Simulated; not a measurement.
Input for the program: R-B3LYP/def2-TZVPPD on CH4 (SMILES C) with ghost functions, monomers drawn apart or pushed together. Files ending in .json are basis or fitting sets from the Basis Set Exchange.

Input:
```yaml
crystal:
  periodic: [false, false, false]
  atoms:
    - {symbol: C, position_ang: [-0.01782701, -0.06643926, 2.61848388]}
    - {symbol: H, position_ang: [0.99029824, 0.24755685, 2.34956052]}
    - {symbol: H, position_ang: [-0.68138418, 0.79841659, 2.61872438]}
    - {symbol: H, position_ang: [-0.37851870, -0.80753920, 1.90638443]}
    - {symbol: H, position_ang: [-0.00341929, -0.50236450, 3.61604912]}
basis:
  gaussian:
    orbitals: def2-TZVPPD.json
    ghost_atoms:
      - {symbol: O, position_ang: [-0.11786299, 0.47640882, -0.54995789]}
      - {symbol: H, position_ang: [0.71182321, 0.02537940, -0.36267374]}
      - {symbol: H, position_ang: [-0.44368479, 0.75882887, 0.31090722]}
hamiltonian:
  xc: {name: B3LYP}
scf: {lower_state_search: off}
```

Output:

```
WARN dft: RAYON_NUM_THREADS=1 ignored (pool sized by the plan → 1); use --threads N
Functional definition: B3LYP
these checks for a lower state are left out or cut short: stability, starts, cluster_reference, orbital_swaps, neighbouring_geometries, increment
integrals: 0.05 GiB planned
696 factors; their error is unknown
mean field: 0.58 GiB planned
mean field evaluation 1: about -1097.5742 eV, gradient 5.0e1 eV
mean field evaluation 2: about -1095.3975 eV, gradient 5.4e1 eV
mean field evaluation 4: about -1103.1407 eV, gradient 6.4e-2 eV
mean field evaluation 8: about -1103.1270 eV, gradient 3.3e-3 eV
mean field -1103.12695257 eV, -40.5391677807 hartree, gradient 4.0e-6 eV, S^2 0.000000; 0 other end points of the search recorded, 0 dependent functions left out
reference -1103.12714717 eV, -40.5391749320 hartree; 5, 5 occupied and 174, 174 virtual orbitals, 696 factors
Total energy: -1103.12714717 eV, -40.5391749320 hartree
Checks for a lower state left out: stability, starts, cluster_reference, orbital_swaps, neighbouring_geometries, increment
```

The calculation finished and met its thresholds.

Cost: roughly 1.1 core-seconds.
